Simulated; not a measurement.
**Molecular dynamics of CH3F + H4N, charge +1**

Input file:

```yaml
crystal:
  periodic: [false, false, false]
  atoms:
    - { symbol: "N", position_ang: [-0.047204, 0.037295, -1.957536] }
    - { symbol: H, position_ang: [-0.775658, -0.598519, -2.284362] }
    - { symbol: H, position_ang: [-0.020259, 0.01805, -0.918758] }
    - { symbol: H, position_ang: [-0.261065, 0.982932, -2.275937] }
    - { symbol: H, position_ang: [0.851627, -0.253672, -2.342356] }
    - { symbol: C, position_ang: [0.075433, -0.038399, 2.031852] }
    - { symbol: F, position_ang: [-0.326235, -0.017507, 0.687191] }
    - { symbol: H, position_ang: [0.674725, 0.851295, 2.220484] }
    - { symbol: H, position_ang: [0.655101, -0.945359, 2.198171] }
    - { symbol: H, position_ang: [-0.826464, -0.036117, 2.64115] }
total_charge: 1
magnetization:
  spin_polarized: true
basis:
  gaussian: { orbitals: def2-SVP }
hamiltonian:
  xc: { name: BHLYP }
md:
  timestep: 4.0
  n_steps: 40
  ensemble: nvt_nose_hoover
  temperature: 700.0
  initial_velocities: maxwell_boltzmann
  seed: 834902
```

Run as:

```bash
$ dft run input.yaml --threads 2 --pin off --max-ram 3072MiB --backend cpu --events-out ev --progress --plain --runs-dir out
```

It starts from a relaxed structure.

Output, in part (step lines, the closing report, with atoms numbered from 0; the dipole of an ion depends on the origin):

```
md step     0: t =     0.00 fs  T =   700.0 K  F+E_penalty+E_count = -5344.65545391 eV  E_kin = 0.723856 eV  conserved = -5343.93159792 eV  (25 SCF iters)
md step     1: t =     4.00 fs  T =  1393.0 K  F+E_penalty+E_count = -5343.30225242 eV  E_kin = 1.440448 eV  conserved = -5341.86123362 eV  (30 SCF iters)
md step     2: t =     8.00 fs  T = 112099.2 K  F+E_penalty+E_count = -5323.59757386 eV  E_kin = 115.919591 eV  conserved = -5199.41177941 eV  (119 SCF iters)
md step     3: t =    12.00 fs  T = 319165.3 K  F+E_penalty+E_count = -5326.18151784 eV  E_kin = 330.042411 eV  conserved = -4814.70750589 eV  (56 SCF iters)
md step     4: t =    16.00 fs  T = 167828.1 K  F+E_penalty+E_count = -5319.42205227 eV  E_kin = 173.547679 eV  conserved = -4789.53498062 eV  (56 SCF iters)
md step     5: t =    20.00 fs  T = 82371.2 K  F+E_penalty+E_count = -5321.37443854 eV  E_kin = 85.178377 eV  conserved = -4790.95297067 eV  (127 SCF iters)
md step     6: t =    24.00 fs  T = 45260.9 K  F+E_penalty+E_count = -5322.34545590 eV  E_kin = 46.803387 eV  conserved = -4789.34094561 eV  (52 SCF iters)
md step     7: t =    28.00 fs  T = 162259.7 K  F+E_penalty+E_count = -5305.30789611 eV  E_kin = 167.789489 eV  conserved = -4567.23233844 eV  (1547 SCF iters)
md step     8: t =    32.00 fs  T = 338773.2 K  F+E_penalty+E_count = -5316.85266733 eV  E_kin = 350.318544 eV  conserved = -4075.75040017 eV  (107 SCF iters)
md step     9: t =    36.00 fs  T = 116680.6 K  F+E_penalty+E_count = -5317.01105442 eV  E_kin = 120.657117 eV  conserved = -4075.92088841 eV  (196 SCF iters)
md step    10: t =    40.00 fs  T = 50193.9 K  F+E_penalty+E_count = -5317.05150019 eV  E_kin = 51.904481 eV  conserved = -4075.75864832 eV  (296 SCF iters)
md step    11: t =    44.00 fs  T = 24815.5 K  F+E_penalty+E_count = -5316.24775554 eV  E_kin = 25.661216 eV  conserved = -4075.08625920 eV  (182 SCF iters)
md step    12: t =    48.00 fs  T = 13796.4 K  F+E_penalty+E_count = -5316.90177088 eV  E_kin = 14.266535 eV  conserved = -4075.55078873 eV  (159 SCF iters)
md step    13: t =    52.00 fs  T =  8315.8 K  F+E_penalty+E_count = -5315.19493816 eV  E_kin = 8.599155 eV  conserved = -4073.67627735 eV  (159 SCF iters)
md step    14: t =    56.00 fs  T =  5649.1 K  F+E_penalty+E_count = -5315.63400521 eV  E_kin = 5.841630 eV  conserved = -4073.56686182 eV  (151 SCF iters)
md step    15: t =    60.00 fs  T = 25080.7 K  F+E_penalty+E_count = -5311.96203968 eV  E_kin = 25.935421 eV  conserved = -4042.32251745 eV  (161 SCF iters)
md step    16: t =    64.00 fs  T = 87512.0 K  F+E_penalty+E_count = -5313.81455201 eV  E_kin = 90.494379 eV  conserved = -3944.95755930 eV  (153 SCF iters)
md step    17: t =    68.00 fs  T = 44032.9 K  F+E_penalty+E_count = -5313.80055086 eV  E_kin = 45.533515 eV  conserved = -3944.95196886 eV  (137 SCF iters)
md step    18: t =    72.00 fs  T = 22806.2 K  F+E_penalty+E_count = -5313.81396350 eV  E_kin = 23.583399 eV  conserved = -3944.95761401 eV  (142 SCF iters)
md step    19: t =    76.00 fs  T = 12728.1 K  F+E_penalty+E_count = -5313.80596015 eV  E_kin = 13.161873 eV  conserved = -3944.95443487 eV  (301 SCF iters)
md step    20: t =    80.00 fs  T =  7599.0 K  F+E_penalty+E_count = -5313.81289570 eV  E_kin = 7.857986 eV  conserved = -3944.95738043 eV  (154 SCF iters)
md step    21: t =    84.00 fs  T =  4784.8 K  F+E_penalty+E_count = -5313.80933662 eV  E_kin = 4.947881 eV  conserved = -3944.95586711 eV  (159 SCF iters)
md step    22: t =    88.00 fs  T =  3149.2 K  F+E_penalty+E_count = -5313.81261316 eV  E_kin = 3.256548 eV  conserved = -3944.95734186 eV  (257 SCF iters)
md step    23: t =    92.00 fs  T =  2146.4 K  F+E_penalty+E_count = -5313.81161188 eV  E_kin = 2.219542 eV  conserved = -3944.95683192 eV  (150 SCF iters)
md step    24: t =    96.00 fs  T =  1507.4 K  F+E_penalty+E_count = -5313.81224683 eV  E_kin = 1.558780 eV  conserved = -3944.95705764 eV  (126 SCF iters)
md step    25: t =   100.00 fs  T =  1085.6 K  F+E_penalty+E_count = -5313.81306100 eV  E_kin = 1.122563 eV  conserved = -3944.95740387 eV  (178 SCF iters)
md step    26: t =   104.00 fs  T =   798.1 K  F+E_penalty+E_count = -5313.81232203 eV  E_kin = 0.825296 eV  conserved = -3944.95703893 eV  (130 SCF iters)
md step    27: t =   108.00 fs  T =   598.7 K  F+E_penalty+E_count = -5313.81372726 eV  E_kin = 0.619100 eV  conserved = -3944.95760767 eV  (140 SCF iters)
md step    28: t =   112.00 fs  T =   455.4 K  F+E_penalty+E_count = -5313.81258032 eV  E_kin = 0.470952 eV  conserved = -3944.95710151 eV  (124 SCF iters)
md step    29: t =   116.00 fs  T =   352.7 K  F+E_penalty+E_count = -5313.81406243 eV  E_kin = 0.364685 eV  conserved = -3944.95771197 eV  (129 SCF iters)
md step    30: t =   120.00 fs  T =   275.6 K  F+E_penalty+E_count = -5313.81293609 eV  E_kin = 0.284941 eV  conserved = -3944.95719726 eV  (132 SCF iters)
md step    31: t =   124.00 fs  T =   218.8 K  F+E_penalty+E_count = -5313.81412555 eV  E_kin = 0.226299 eV  conserved = -3944.95770114 eV  (128 SCF iters)
md step    32: t =   128.00 fs  T =   174.8 K  F+E_penalty+E_count = -5313.81337220 eV  E_kin = 0.180795 eV  conserved = -3944.95735862 eV  (130 SCF iters)
md step    33: t =   132.00 fs  T =   141.7 K  F+E_penalty+E_count = -5313.81405343 eV  E_kin = 0.146524 eV  conserved = -3944.95763038 eV  (130 SCF iters)
md step    34: t =   136.00 fs  T =   115.4 K  F+E_penalty+E_count = -5313.81376643 eV  E_kin = 0.119383 eV  conserved = -3944.95749666 eV  (129 SCF iters)
md step    35: t =   140.00 fs  T =    95.1 K  F+E_penalty+E_count = -5313.81398829 eV  E_kin = 0.098323 eV  conserved = -3944.95758127 eV  (122 SCF iters)
md step    36: t =   144.00 fs  T =    78.9 K  F+E_penalty+E_count = -5313.81407517 eV  E_kin = 0.081567 eV  conserved = -3944.95760240 eV  (131 SCF iters)
md step    37: t =   148.00 fs  T =    65.8 K  F+E_penalty+E_count = -5313.81393778 eV  E_kin = 0.068048 eV  conserved = -3944.95753347 eV  (120 SCF iters)
md step    38: t =   152.00 fs  T =    55.5 K  F+E_penalty+E_count = -5313.81430181 eV  E_kin = 0.057410 eV  conserved = -3944.95768206 eV  (159 SCF iters)
md step    39: t =   156.00 fs  T =    46.8 K  F+E_penalty+E_count = -5313.81395340 eV  E_kin = 0.048410 eV  conserved = -3944.95751940 eV  (122 SCF iters)
md step    40: t =   160.00 fs  T =    40.1 K  F+E_penalty+E_count = -5313.81443292 eV  E_kin = 0.041467 eV  conserved = -3944.95772803 eV  (2622 SCF iters)
Total energy: -5313.81518615 eV, -195.2791062578 hartree
Atom 0 at    -1.720002     1.676056    -5.584872 Å, force     0.000191    -0.000115     0.000831 eV/Å
Atom 1 at     1.920955    -2.210869    -3.703548 Å, force    -0.000081     0.000085     0.000221 eV/Å
Atom 2 at     1.729464   -13.603881    34.457659 Å, force     0.000012    -0.000063     0.000158 eV/Å
Atom 3 at   -16.909622     1.800824    17.631346 Å, force    -0.000148     0.000022     0.000148 eV/Å
Atom 4 at    36.141865    -7.822389    -7.358625 Å, force     0.000155    -0.000029    -0.000034 eV/Å
Atom 5 at    -0.190703     0.790818     1.456249 Å, force    -0.003180    -0.029957    -0.025414 eV/Å
Atom 6 at    -0.310510    -0.087576     0.723230 Å, force     0.004181     0.029996     0.024426 eV/Å
Atom 7 at     4.880809     0.458471     2.542017 Å, force    -0.001151     0.000053    -0.000297 eV/Å
Atom 8 at     4.744622    -8.986436     5.246331 Å, force    -0.000007     0.000003    -0.000005 eV/Å
Atom 9 at    -6.090354    -0.949101     7.007521 Å, force     0.000028     0.000003    -0.000034 eV/Å
Dipole moment:     0.427997     0.235177     1.126442 e Å
```

All steps were run. The conserved energy changed by up to 140000 meV per atom, so the integration failed: the time step of 4 fs is too long for the fastest motions that this run met, and the later frames carry no physical meaning.

Parted: N1–H2 1.02 → 5.65 Å, N1–H3 1.04 → 43.00 Å, N1–H4 1.02 → 27.74 Å, N1–H5 1.02 → 39.08 Å, C6–H8 1.09 → 5.20 Å, C6–H9 1.09 → 11.59 Å. It ends as CF + H + H + H + H + H + H + H + N (total charge +1). Pairs count as bonded within 1.25 times the sum of covalent radii (0.12 Å more for H–H).

Last frame:

```xyz
10
Properties=species:S:1:pos:R:3
N -1.720 1.676 -5.585
H 1.921 -2.211 -3.704
H 1.730 -13.604 34.458
H -16.910 1.801 17.631
H 36.142 -7.822 -7.359
C -0.191 0.791 1.456
F -0.310 -0.088 0.723
H 4.881 0.459 2.542
H 4.745 -8.986 5.246
H -6.090 -0.949 7.008
```

Run time: 5.8 min on 2 threads of Arm Neoverse N1, with other jobs on the host, peak memory 0.2 GiB.
